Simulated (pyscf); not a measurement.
H₂O (SMILES O) + F–GaH₂ (SMILES [F][GaH2]) → HO–GaH–F (SMILES [OH][GaH][F]) + H₂ (SMILES [H][H]) (four-centre exchange; singlet surface; H–O, Ga–H broken, Ga–O, H–H formed). Structures and frequencies: ωB97X-D3(BJ)/def2-SVP in PySCF. Energies in kJ/mol from the separated reactants.

| level | barrier | reaction energy |
|---|---|---|
| ωB97X-D3(BJ)/def2-TZVP | ___ | -51.9 |
| PBE/def2-TZVP | 44.7 | -49.6 |
| r²SCAN/def2-TZVP | 42.3 | -57.1 |
| PBE0-D3(BJ)/def2-TZVP | ___ | ___ |
| ωB97M-D3(BJ)/def2-TZVP | 66.1 | -46.0 |
| HF/def2-TZVP | 122.2 | -39.8 |

Problem. Some entries are withheld; supply them.

Solution. 
- ωB97X-D3(BJ)/def2-TZVP, barrier: 60.1
- PBE0-D3(BJ)/def2-TZVP, barrier: 53.9
- PBE0-D3(BJ)/def2-TZVP, reaction energy: -45.4

The functionals in the table span 23.7 kJ/mol in this barrier, from r²SCAN to ωB97M-D3(BJ)/def2-TZVP. On the reactant side the descent ends in an adduct with a Ga–O, F–H contact (not fully relaxed), 14.5 kJ/mol under the separated species and 74.7 kJ/mol under the saddle at ωB97X-D3(BJ)/def2-TZVP. What is counted as formed (Ga–O) is already present as a longer contact in the reactant adduct; forming that adduct is a step of its own. At the saddle there is also a short Ga–H contact that neither side keeps. One saddle was located; it need not be the lowest between these sides. Elements up to Kr have no core potential and no relativistic terms here.
